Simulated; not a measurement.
Reaction: C2H6O (SMILES CCO) → C2H5 (SMILES [CH2]C, doublet) + HO (SMILES [OH], doublet) (the C-O bond breaks)
Each species at its own B3LYP-D3(BJ)/def2-TZVP minimum, one conformer.

Wanted: bond dissociation energy (0 K, harmonic B3LYP-D3(BJ) zero-point energies), in kcal/mol. Radicals and triplets start from unrestricted determinants; spin-orbit coupling is neglected. CBS(X,Y): correlation extrapolated as X^-3, Hartree-Fock from the larger set. A bracket is a step between two methods taken in the basis named. Functionals run without relativity, which enters their misses. '+ core + X2C': CCSD(T) terms for core correlation (cc-pwCVTZ) and scalar relativity (cc-pVTZ-DK).

CCSD(T)/CBS(cc-pVTZ,cc-pVQZ) + [CCSDT(Q) - CCSD(T)]/cc-pVDZ + core + X2C gives 92.6 kcal/mol.

### Question
What does PBE/def2-TZVPD give here, and how do the other levels compare?

### Answer
PBE gives 91.9 kcal/mol, 0.7 kcal/mol below it. Differences of the others: B3LYP/def2-TZVPD -7.0; PBE0/def2-TZVPD -4.5; wB97M-V/def2-TZVPD -0.9; CCSD(T)/CBS(cc-pVTZ,cc-pVQZ) + core + X2C -0.1 kcal/mol. Nearer than PBE: CCSD(T)/CBS(cc-pVTZ,cc-pVQZ) + core + X2C.
